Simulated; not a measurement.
**Nudged elastic band run: C2H7B**

The input (input.yaml):

```yaml
crystal:
  periodic: [false, false, false]
  atoms:
    - { symbol: B, position_ang: [0.124004, -0.04134, 0.307665] }
    - { symbol: H, position_ang: [-0.106657, -0.18831, 1.475798] }
    - { symbol: C, position_ang: [1.621651, 0.033681, -0.133084] }
    - { symbol: H, position_ang: [2.05867, -0.969393, -0.01106] }
    - { symbol: H, position_ang: [1.790807, 0.335878, -1.168742] }
    - { symbol: H, position_ang: [2.218419, 0.672556, 0.526184] }
    - { symbol: C, position_ang: [-1.097142, 0.026138, -0.665975] }
    - { symbol: H, position_ang: [-1.727634, -0.86526, -0.552463] }
    - { symbol: H, position_ang: [-1.755733, 0.85735, -0.380666] }
    - { symbol: H, position_ang: [-0.849985, 0.1386, -1.723458] }
basis:
  gaussian: { orbitals: def2-mTZVP }
hamiltonian:
  xc: b3lyp
neb:
  order_check: false
  images: 7
  f_tol: 0.05
  max_iterations: 60
  final_atoms:
    - { symbol: B, position_ang: [-1.72427151, 0.58039413, 0.54349823] }
    - { symbol: H, position_ang: [1.74319195, 0.29014121, 0.81707503] }
    - { symbol: C, position_ang: [2.62552742, -0.04408053, 0.27208] }
    - { symbol: H, position_ang: [2.47256195, -1.06288774, -0.08314519] }
    - { symbol: H, position_ang: [2.80107284, 0.61463117, -0.57799734] }
    - { symbol: H, position_ang: [3.49111378, -0.01872586, 0.93352508] }
    - { symbol: C, position_ang: [-2.19438236, 0.01725737, -0.80202929] }
    - { symbol: H, position_ang: [-2.27485009, -1.07679294, -0.75798033] }
    - { symbol: H, position_ang: [-3.17826291, 0.42326833, -1.07168597] }
    - { symbol: H, position_ang: [-1.48530107, 0.27669486, -1.59914122] }
  initial_path:
    images:
      - { positions_ang: [[0.124004, -0.04134, 0.307665], [-0.106657, -0.18831, 1.475798], [1.621651, 0.033681, -0.133084], [2.05867, -0.969393, -0.01106], [1.790807, 0.335878, -1.168742], [2.218419, 0.672556, 0.526184], [-1.097142, 0.026138, -0.665975], [-1.727634, -0.86526, -0.552463], [-1.755733, 0.85735, -0.380666], [-0.849985, 0.1386, -1.723458]] }
      - { positions_ang: [[0.09293773, -0.03078867, 0.23068435], [0.08444761, -0.14063291, 1.41289418], [1.66359354, 0.02485084, -0.05174776], [2.07335455, -0.98922826, -0.00213035], [1.75681722, 0.3780334, -1.0731492], [2.30359685, 0.63853378, 0.59058366], [-1.16909618, 0.01995731, -0.69993582], [-1.78245817, -0.88086563, -0.55716514], [-1.81381685, 0.86369869, -0.41024251], [-0.93297631, 0.11634145, -1.76559242]] }
      - { positions_ang: [[0.06187145, -0.02023734, 0.15370371], [0.27555223, -0.09295582, 1.34999035], [1.70553608, 0.01602069, 0.02958848], [2.0880391, -1.00906351, 0.0067993], [1.72282744, 0.4201888, -0.9775564], [2.38877471, 0.60451156, 0.65498332], [-1.24105036, 0.01377661, -0.73389665], [-1.83728234, -0.89647127, -0.56186727], [-1.8719007, 0.87004738, -0.43981902], [-1.01596762, 0.0940829, -1.80772683]] }
      - { positions_ang: [[0.03080518, -0.009686, 0.07672306], [0.46665684, -0.04527873, 1.28708653], [1.74747862, 0.00719053, 0.11092472], [2.10272365, -1.02889877, 0.01572896], [1.68883766, 0.46234421, -0.88196359], [2.47395256, 0.57048934, 0.71938298], [-1.31300453, 0.00759592, -0.76785747], [-1.89210651, -0.9120769, -0.56656941], [-1.92998455, 0.87639606, -0.46939552], [-1.09895893, 0.07182435, -1.84986125]] }
      - { positions_ang: [[-0.00026109, 0.00086533, -0.00025759], [0.65776146, 0.00239836, 1.2241827], [1.78942117, -0.00163963, 0.19226096], [2.1174082, -1.04873403, 0.02465861], [1.65484788, 0.50449961, -0.78637079], [2.55913042, 0.53646712, 0.78378265], [-1.38495871, 0.00141523, -0.80181829], [-1.94693067, -0.92768253, -0.57127155], [-1.9880684, 0.88274475, -0.49897203], [-1.18195024, 0.04956579, -1.89199567]] }
      - { positions_ang: [[-0.4312637, 0.14574753, 0.13568137], [0.92911908, 0.07433407, 1.12240579], [1.99844773, -0.01224985, 0.21221572], [2.20619664, -1.05227246, -0.00229234], [1.94140412, 0.5320325, -0.73427743], [2.79212626, 0.39766887, 0.82121825], [-1.58731462, 0.00537576, -0.80187104], [-2.02891053, -0.96496013, -0.61794875], [-2.28561702, 0.76787565, -0.64215052], [-1.25778795, 0.10634806, -1.81878206]] }
      - { positions_ang: [[-0.8622663, 0.29062973, 0.27162032], [1.2004767, 0.14626978, 1.02062887], [2.20747429, -0.02286008, 0.23217048], [2.29498508, -1.05581088, -0.02924329], [2.22796036, 0.55956539, -0.68218407], [3.0251221, 0.25887063, 0.85865386], [-1.78967053, 0.0093363, -0.80192379], [-2.11089038, -1.00223774, -0.66462594], [-2.58316565, 0.65300654, -0.785329], [-1.33362566, 0.16313033, -1.74556845]] }
      - { positions_ang: [[-1.29326891, 0.43551193, 0.40755928], [1.47183433, 0.21820549, 0.91885195], [2.41650086, -0.03347031, 0.25212524], [2.38377351, -1.05934931, -0.05619424], [2.5145166, 0.58709828, -0.6300907], [3.25811794, 0.12007238, 0.89608947], [-1.99202645, 0.01329683, -0.80197654], [-2.19287024, -1.03951534, -0.71130314], [-2.88071428, 0.53813744, -0.92850748], [-1.40946336, 0.21991259, -1.67235483]] }
      - { positions_ang: [[-1.72427151, 0.58039413, 0.54349823], [1.74319195, 0.29014121, 0.81707503], [2.62552742, -0.04408053, 0.27208], [2.47256195, -1.06288774, -0.08314519], [2.80107284, 0.61463117, -0.57799734], [3.49111378, -0.01872586, 0.93352508], [-2.19438236, 0.01725737, -0.80202929], [-2.27485009, -1.07679294, -0.75798033], [-3.17826291, 0.42326833, -1.07168597], [-1.48530107, 0.27669486, -1.59914122]] }
```

Run as:

```bash
$ dft run input.yaml --threads 1 --pin off --max-ram 2048MiB --backend cpu --events-out ev --progress --plain --runs-dir out
```

Output, in part (warnings, iteration lines, the closing report on the highest movable image, with atoms numbered from 0):

```
NEB end point (image 0): max|allowed force component| = 1.051e-2 eV/Å (the criterion of neb.relax_end_points is 1.000e-2)
NEB end point (image 8): max|allowed force component| = 1.215e-2 eV/Å (the criterion of neb.relax_end_points is 1.000e-2)
NEB iter   1: max|band force component| = 6.527e0 eV/Å  barrier→ = 5.9331 eV  barrier← = 2.7192 eV  Δτ_max = 0.1989 Å  (223 SCF iters)
NEB iter   2: max|band force component| = 4.023e0 eV/Å  barrier→ = 4.9222 eV  barrier← = 1.7082 eV  Δτ_max = 0.1986 Å  (190 SCF iters)
NEB iter   3: max|band force component| = 2.371e0 eV/Å  barrier→ = 4.2229 eV  barrier← = 1.0090 eV  Δτ_max = 0.2000 Å  (183 SCF iters)
NEB iter   4: max|band force component| = 2.360e0 eV/Å  barrier→ = 4.8608 eV  barrier← = 1.6469 eV  Δτ_max = 0.1984 Å  (179 SCF iters)
NEB iter   5: max|band force component| = 9.952e0 eV/Å  barrier→ = 4.7643 eV  barrier← = 1.5504 eV  Δτ_max = 0.1007 Å  (178 SCF iters)
NEB iter   6: max|band force component| = 4.395e0 eV/Å  barrier→ = 4.3459 eV  barrier← = 1.1319 eV  Δτ_max = 0.2000 Å  (176 SCF iters)
NEB iter   7: max|band force component| = 1.941e0 eV/Å  barrier→ = 4.0688 eV  barrier← = 0.8549 eV  Δτ_max = 0.1961 Å  (174 SCF iters)
NEB iter   8: max|band force component| = 1.830e0 eV/Å  barrier→ = 4.2466 eV  barrier← = 1.0327 eV  Δτ_max = 0.1957 Å  (175 SCF iters)
NEB iter   9: max|band force component| = 3.290e0 eV/Å  barrier→ = 4.4071 eV  barrier← = 1.1931 eV  Δτ_max = 0.1008 Å  (178 SCF iters)
NEB iter  10: max|band force component| = 1.822e0 eV/Å  barrier→ = 4.1787 eV  barrier← = 0.9647 eV  Δτ_max = 0.1953 Å  (171 SCF iters)
NEB iter  11: max|band force component| = 1.981e0 eV/Å  barrier→ = 4.3291 eV  barrier← = 1.1152 eV  Δτ_max = 0.1009 Å  (175 SCF iters)
NEB iter  12: max|band force component| = 9.459e-1 eV/Å  barrier→ = 4.2517 eV  barrier← = 1.0378 eV  Δτ_max = 0.1609 Å  (176 SCF iters)
NEB iter  13: max|band force component| = 5.458e-1 eV/Å  barrier→ = 4.1479 eV  barrier← = 0.9339 eV  Δτ_max = 0.1975 Å  (172 SCF iters)
NEB iter  14: max|band force component| = 6.396e-1 eV/Å  barrier→ = 3.7024 eV  barrier← = 0.4884 eV  Δτ_max = 0.0677 Å  (171 SCF iters)
NEB iter  15: max|band force component| = 2.086e0 eV/Å  barrier→ = 3.9003 eV  barrier← = 0.6864 eV  CI = image 3  Δτ_max = 0.0961 Å  (160 SCF iters)
NEB iter  16: max|band force component| = 1.123e0 eV/Å  barrier→ = 4.1198 eV  barrier← = 0.9059 eV  CI = image 3  Δτ_max = 0.1208 Å  (161 SCF iters)
NEB iter  17: max|band force component| = 3.878e-1 eV/Å  barrier→ = 4.2429 eV  barrier← = 1.0290 eV  CI = image 3  Δτ_max = 0.0418 Å  (158 SCF iters)
NEB iter  18: max|band force component| = 1.787e-1 eV/Å  barrier→ = 4.2424 eV  barrier← = 1.0285 eV  CI = image 3  Δτ_max = 0.0312 Å  (164 SCF iters)
NEB iter  19: max|band force component| = 9.519e-2 eV/Å  barrier→ = 4.2377 eV  barrier← = 1.0238 eV  CI = image 3  Δτ_max = 0.0613 Å  (159 SCF iters)
NEB iter  20: max|band force component| = 1.484e-1 eV/Å  barrier→ = 4.2361 eV  barrier← = 1.0221 eV  CI = image 3  Δτ_max = 0.0306 Å  (163 SCF iters)
NEB iter  21: max|band force component| = 6.756e-2 eV/Å  barrier→ = 4.2358 eV  barrier← = 1.0219 eV  CI = image 3  Δτ_max = 0.0063 Å  (155 SCF iters)
NEB iter  22: max|band force component| = 1.664e-2 eV/Å  barrier→ = 4.2357 eV  barrier← = 1.0218 eV  CI = image 3  Δτ_max = 0.0000 Å  (309 SCF iters)
Total energy: -2861.43190429 eV, -105.1556829345 hartree
Atom 0 at    -0.421524     0.462168     0.640967 Å, force    -0.004375     0.002553     0.004765 eV/Å
Atom 1 at     0.772991     0.439308     1.059464 Å, force     0.001564    -0.003964     0.003636 eV/Å
Atom 2 at     1.579044    -0.050279     0.013492 Å, force     0.006543     0.006571    -0.011432 eV/Å
Atom 3 at     1.372350    -1.055147    -0.344253 Å, force    -0.001308    -0.002785     0.006010 eV/Å
Atom 4 at     1.678778     0.668385    -0.796199 Å, force     0.000694    -0.000203     0.001981 eV/Å
Atom 5 at     2.457214    -0.036723     0.657847 Å, force     0.000248    -0.001166     0.000382 eV/Å
Atom 6 at    -1.142329     0.012509    -0.652321 Å, force     0.004364     0.002955     0.001791 eV/Å
Atom 7 at    -1.218037    -1.085206    -0.615632 Å, force    -0.002606    -0.000877    -0.002054 eV/Å
Atom 8 at    -2.165241     0.388894    -0.696186 Å, force    -0.001936    -0.001711    -0.003415 eV/Å
Atom 9 at    -0.636845     0.255991    -1.592981 Å, force    -0.003187    -0.001372    -0.001664 eV/Å
Dipole moment:     0.146866    -0.183225    -0.360632 e Å
```

The forces met the threshold. Neighbouring images differ by up to 3.8 eV, so the band resolves the path poorly. A vibrational analysis at the climbing image gives one clearly imaginary mode, 1221i cm⁻¹: a first-order saddle point. The orbitals stay closed-shell, which can raise the energy where a bond breaks towards radicals; this wasn't checked here.

Final band (atoms are numbered from 1 in the order of the input):

| image | path coordinate (Å) | energy (eV) | B1–H2 (Å) | B1–C3 (Å) | H2–C3 (Å) |
| --- | --- | --- | --- | --- | --- |
| 0 | 0.00 | 0.00 | 1.20 | 1.56 | 2.37 |
| 1 | 0.97 | 0.01 | 1.20 | 1.57 | 2.40 |
| 2 | 1.94 | 0.46 | 1.16 | 1.58 | 2.15 |
| 3 | 2.91 | 4.24 | 1.27 | 2.16 | 1.41 |
| 4 | 3.75 | 3.42 | 2.03 | 2.86 | 1.10 |
| 5 | 4.59 | 3.24 | 2.75 | 3.51 | 1.09 |
| 6 | 5.42 | 3.22 | 3.30 | 4.05 | 1.09 |
| 7 | 6.26 | 3.22 | 3.47 | 4.29 | 1.09 |
| 8 | 7.09 | 3.21 | 3.49 | 4.40 | 1.09 |

Time of the run: 6.6 min on 1 thread of Arm Neoverse V1 (shared host), peak memory 0.16 GiB.
